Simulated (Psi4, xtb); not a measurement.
Interaction energy at the lowest point of the other level's approach curve of weakly bound pairs, at GFN1-xTB and at SAPT0.

Values in kJ/mol, from Psi4 and xtb. Where two bases are given, the first is that of GFN1-xTB. SAPT0 is a level with its own limits. The orientations were chosen at GFN2-xTB, which favours that level's own wells.

| system | basis | GFN1-xTB | SAPT0 | GFN1-xTB − SAPT0 |
|---|---|---|---|---|
| CF.[SiH3]Cl singlet | — / jun-cc-pVDZ | -7.8 | -7.8 | -0.1 |
| CBr.FB(F)F singlet | — / jun-cc-pVDZ | -6.1 | -8.6 | 2.5 |
| [GeH4].[SeH2] singlet | — / jun-cc-pVDZ | -12.2 | -1.4 | -10.8 |
| F[Si](F)(F)F.[SiH4] singlet | — / jun-cc-pVDZ | -3.8 | -0.5 | -3.3 |
| O=S=O.O[SiH3] singlet | — / jun-cc-pVDZ | -20.8 | -21.1 | 0.3 |
| CBr.Cl singlet | — / jun-cc-pVDZ | -8.9 | -10.6 | 1.7 |
| Br.C singlet | — / jun-cc-pVDZ | -1.7 | -1.5 | -0.2 |
| N#N.[SiH3]Cl singlet | — / jun-cc-pVDZ | -3.6 | -1.5 | -2.1 |
| C.CC singlet | — / jun-cc-pVDZ | -2.1 | -1.5 | -0.6 |
| C=O.O=S=O singlet | — / jun-cc-pVDZ | -32.2 | -27.3 | -4.9 |
| C#C.O=C=S singlet | — / jun-cc-pVDZ | -3.5 | -6.0 | 2.5 |
| ClB(Cl)Cl.FC(F)F singlet | — / jun-cc-pVDZ | -4.8 | -4.0 | -0.8 |

**Question.** What do these rows say about the size and sign of the difference from SAPT0?

**Answer.** The mean difference from SAPT0 is -1.3 kJ/mol (median -0.4) and the mean absolute one 2.5 kJ/mol (median 1.9); GFN1-xTB lies above in 4 and below in 8 of 12 cases. It is closest for CF.[SiH3]Cl singlet (-0.1), Br.C singlet (-0.2), O=S=O.O[SiH3] singlet (0.3) and furthest off for [GeH4].[SeH2] singlet (-10.8), C=O.O=S=O singlet (-4.9), F[Si](F)(F)F.[SiH4] singlet (-3.3).
